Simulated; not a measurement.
Worked example: correlation energy of NO⁺, triplet

Geometry: a point of a stretch scan, not a stationary point.

```xyz
2

N     0.0000    0.0000    0.0000
O     0.0000    0.0000    1.5120
```

Basis 6-31G. Only valence electrons are correlated (noble-gas cores frozen), which leaves 10 electrons in 16 orbitals. Prefix R: restricted or restricted open-shell reference.

Full CI is exact within this basis and frozen core; it isn't the basis-set limit.

The determinant fills πx and πy unequally, so it is a mixture of Σ and Δ, which weighs on every level built on one determinant.

RCCSD has a T1 diagnostic of 0.100 and a largest doubles amplitude of 0.24.

Runs differ by some tens of microhartree through their thresholds and, for an open shell, their frozen cores, so steps under 0.03 kcal/mol mean nothing.

```
     level  total energy (hartree)
       RHF             -128.607296
      RMP2             -128.790798
    RCCSD*             -128.833680
 RCCSD(T)*             -128.860965
   RCCSDT*             -128.872607
RCCSDT(Q)*             -128.877620
  RCCSDTQ*             -128.875273
   full CI             -128.875872
```

Task: What is the correlation energy at full CI, and what share of it do RMP2 and RCCSD recover?

Result: E(corr) = -128.875872 − (-128.607296) = -0.268576 hartree = -7.308 eV. RMP2: -0.183502 / -0.268576 = 68.32 %. RCCSD: -0.226384 / -0.268576 = 84.29 %.

Task: By how many kcal/mol does RCCSD(T) miss full CI (1 hartree = 627.509 kcal/mol), and which steps make up the rest?

Result: -128.860965 − (-128.875872) = 0.014907 hartree = 9.35 kcal/mol. Steps: RCCSDT − RCCSD(T) = -7.31, RCCSDT(Q) − RCCSDT = -3.15, RCCSDTQ − RCCSDT(Q) = 1.47, full CI − RCCSDTQ = -0.38 kcal/mol. With more than one leading determinant such errors change with state and geometry, and needn't cancel in differences.

An asterisk marks runs whose energy the program itself flagged as in doubt.

Time and hardware: 24 timed runs behind this (inputs of 2 atoms) took 0.39 to 68 s of wall time each (median 1.9 s), on one thread of AMD EPYC 7B13. Among them: CCSD(T)/6-31G (2 runs), 1.8 to 3 s each; CCSDT(Q)/6-31G (2 runs), 6.5 to 8 s each; CCSDTQ/6-31G (2 runs), 66 to 68 s each. Launch command: `dft run in.yaml --threads 1 --pin off --events-out ev --progress --plain --max-ram 2393MiB`. Each time covers all that its run computed. The hosts were shared, and the program was a development build.
